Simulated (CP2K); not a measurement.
**SiNH4O (SMILES [O]N[SiH3]) at AM1**

What is the vertical doublet–quartet gap of SiNH4O at AM1? 

The calculation is run with CP2K 2026.2.

## 1. The system as given

SiNH4O has 7 atoms, charge 0, and is taken as a doublet. SMILES: `[O]N[SiH3]`. The shape is that of a GFN2-xTB optimisation.

Bond lengths: O1–N2 1.282 Å, N2–Si3 1.756 Å, N2–H4 1.022 Å, Si3–H5 1.461 Å, Si3–H6 1.461 Å, Si3–H7 1.460 Å. Angles: O1–N2–Si3 120.5°, O1–N2–H4 114.5°, Si3–N2–H4 125.1°, N2–Si3–H5 101.5°, N2–Si3–H6 107.7°, N2–Si3–H7 107.6°, H5–Si3–H6 113.8°, H5–Si3–H7 113.9°, H6–Si3–H7 111.5°.

## 2. The energy at AM1

molecule.pdb

```
HETATM    1 O    MOL A   1      -0.320  -1.681   0.964  1.00  0.00           O
HETATM    2 N    MOL A   1      -0.466  -0.879  -0.026  1.00  0.00           N
HETATM    3 Si   MOL A   1       0.335   0.684  -0.031  1.00  0.00          SI
HETATM    4 H    MOL A   1      -1.070  -1.232  -0.771  1.00  0.00           H
HETATM    5 H    MOL A   1      -0.102   1.230  -1.314  1.00  0.00           H
HETATM    6 H    MOL A   1      -0.150   1.434   1.125  1.00  0.00           H
HETATM    7 H    MOL A   1       1.773   0.444   0.052  1.00  0.00           H
END
```

calc.inp

```
&GLOBAL
  PROJECT_NAME calc
  RUN_TYPE ENERGY
  PRINT_LEVEL MEDIUM
&END GLOBAL

&FORCE_EVAL
  METHOD QS
  &DFT
    CHARGE 0
    MULTIPLICITY 2
    LSD T
    &QS
      METHOD AM1
      EPS_DEFAULT 1.0E-10
      &SE
        &COULOMB
          CUTOFF [angstrom] 50
          RC_RANGE [angstrom] 0
        &END COULOMB
        &EXCHANGE
          CUTOFF [angstrom] 50
          RC_RANGE [angstrom] 0
        &END EXCHANGE
      &END SE
    &END QS
    &POISSON
      PERIODIC NONE
      POISSON_SOLVER ANALYTIC
    &END POISSON
    &SCF
      SCF_GUESS ATOMIC
      EPS_SCF 1.0E-06
      MAX_SCF 100
      &DIAGONALIZATION
        ALGORITHM STANDARD
      &END DIAGONALIZATION
      &MIXING
        METHOD DIRECT_P_MIXING
        ALPHA 0.4
      &END MIXING
    &END SCF
    &PRINT
      &MOMENTS
        PERIODIC F
        REFERENCE COM
        MAX_MOMENT 1
      &END MOMENTS
      &MO ON
        ENERGIES T
        OCCUPATION_NUMBERS T
        NDIGITS 6
        &EACH
          QS_SCF 0
        &END EACH
        ADD_LAST NUMERIC
      &END MO
      &HIRSHFELD OFF
      &END HIRSHFELD
    &END PRINT
  &END DFT
  &SUBSYS
    &CELL
      ABC [angstrom] 18.8 19.1 18.4
      PERIODIC NONE
    &END CELL
    &TOPOLOGY
      COORD_FILE_NAME molecule.pdb
      COORD_FILE_FORMAT PDB
      CONN_FILE_FORMAT OFF
      &CENTER_COORDINATES
      &END CENTER_COORDINATES
    &END TOPOLOGY
  &END SUBSYS
&END FORCE_EVAL
```

Run with:

```bash
$ OMP_NUM_THREADS=1 cp2k.psmp -i calc.inp -o calc.out
```

The log of the run:

```text
CP2K| version string:                                       CP2K version 2026.2
[...]
 GLOBAL| Method name                                                        CP2K
[...]
 GLOBAL| Run type                                                         ENERGY
[...]
                             - Atoms:                                          7
[...]
                             - Spherical basis functions:                     16
[...]
 Number of electrons:                                                         10
[...]
     1 P_Mix/Diag. 0.40E+00    0.0     0.40442181       -20.3006866041 -2.03E+01
[...]
    22 DIIS/Diag.  0.93E-07    0.0     0.00000020       -24.4225085128 -2.98E-12
  *** SCF run converged in    22 steps ***
  Core-core repulsion energy [eV]:                            923.67907638115241
  Core Hamiltonian energy [eV]:                             -1060.43841560941655
  Two-electron integral energy [eV]:                        -1055.62182930786048
  Electronic energy [eV]:                                   -1588.24933026334679
  Total energy [eV]:                                         -664.57025388219449
  Atomic reference energy [eV]:                               664.31523927697867
  Heat of formation [kcal/mol]:                                -5.88077696734430
[...]
 SE_DIPOLE| Moment [Debye]         -0.01879051      -2.39458775       2.14813063
 SE_DIPOLE| Derivative [a.u.]       0.00000000       0.00000000       0.00000000
 ENERGY| Total FORCE_EVAL ( QS ) energy [hartree]            -24.422508512813959
[...]
```

Wall time 1.2 s (1 thread of AMD EPYC 7R43 (Zen 3), shared host); peak memory 0.18 GiB.

## 3. The quartet at the same level

molecule.pdb is that of step 2.

molecule.inp

```
&GLOBAL
   PROJECT molecule
   RUN_TYPE ENERGY
   PRINT_LEVEL MEDIUM
&END

&FORCE_EVAL
   METHOD QUICKSTEP
   &DFT
      MULTIPLICITY 4
      UKS T
      &QS
         METHOD AM1
         EPS_DEFAULT 1.0E-10
         &SE
            &COULOMB
               CUTOFF [angstrom] 50
               RC_RANGE [angstrom] 0
            &END
            &EXCHANGE
               CUTOFF [angstrom] 50
               RC_RANGE [angstrom] 0
            &END
         &END
      &END
      &POISSON
         PERIODIC NONE
         POISSON_SOLVER ANALYTIC
      &END
      ! SCF settings
      &SCF
         SCF_GUESS ATOMIC
         EPS_SCF 1.0E-06
         MAX_SCF 150
         ADDED_MOS 2
         &DIAGONALIZATION
            ALGORITHM STANDARD
         &END
         &MIXING
            METHOD DIRECT_P_MIXING
            ALPHA 0.4
         &END
      &END
      ! extra output
      &PRINT
         &MOMENTS
            PERIODIC F
            REFERENCE COM
            MAX_MOMENT 1
         &END
         &MO ON
            ENERGIES T
            OCCUPATION_NUMBERS T
            NDIGITS 6
            &EACH
               QS_SCF 0
            &END
            ADD_LAST NUMERIC
         &END
         &HIRSHFELD OFF
         &END
      &END
   &END
   ! atoms, cell and kinds
   &SUBSYS
      ! vacuum box
      &CELL
         ABC 18.8 19.1 18.4
         PERIODIC NONE
      &END
      &TOPOLOGY
         COORD_FILE_NAME molecule.pdb
         COORD_FILE_FORMAT PDB
         CONN_FILE_FORMAT OFF
         &CENTER_COORDINATES
         &END
      &END
   &END
&END
```

Run with:

```bash
$ OMP_NUM_THREADS=1 cp2k.psmp -i molecule.inp -o molecule.out
```

The log of the run:

```text
CP2K| version string:                                       CP2K version 2026.2
[...]
 GLOBAL| Method name                                                        CP2K
[...]
 GLOBAL| Run type                                                         ENERGY
[...]
                             - Atoms:                                          7
[...]
                             - Spherical basis functions:                     16
[...]
 Number of electrons:                                                         11
[...]
     1 P_Mix/Diag. 0.40E+00    0.0     0.40047483       -20.3006866041 -2.03E+01
[...]
    21 DIIS/Diag.  0.15E-06    0.0     0.00000035       -24.3302305403 -4.97E-12
  *** SCF run converged in    21 steps ***
  Core-core repulsion energy [eV]:                            923.67907638115241
  Core Hamiltonian energy [eV]:                             -1040.95640019512734
  Two-electron integral energy [eV]:                        -1089.56383747371478
  Electronic energy [eV]:                                   -1585.73831893198462
  Total energy [eV]:                                         -662.05924255083221
  Atomic reference energy [eV]:                               664.31523927697867
  Heat of formation [kcal/mol]:                                52.02452453380119
[...]
 SE_DIPOLE| Moment [Debye]          1.18489697       1.27864457       0.93195717
 SE_DIPOLE| Derivative [a.u.]       0.00000000       0.00000000       0.00000000
 ENERGY| Total FORCE_EVAL ( QS ) energy [hartree]            -24.330230540308079
[...]
```

Wall time 1.2 s (1 thread of AMD EPYC 7R43 (Zen 3), shared host); peak memory 0.18 GiB.

## 4. Outcome

At AM1:

| quantity | value |
| --- | --- |
| doublet: total energy | -24.42251 Eh |
| doublet: dipole moment | 3.22 D |
| doublet: HOMO energy (highest over α and β) | -9.85 eV |
| doublet: heat of formation | -5.9 kcal/mol |
| quartet: total energy | -24.33023 Eh |
| quartet: dipole moment | 1.98 D |
| quartet: HOMO energy (highest over α and β) | -7.39 eV |
| quartet: LUMO energy (lowest over α and β) | -1.53 eV |
| quartet: heat of formation | 52.0 kcal/mol |
| vertical energy of the quartet above the doublet | 2.511 eV |

**Reading.** At this shape the quartet lies 2.51 eV (242 kJ/mol) above the doublet.
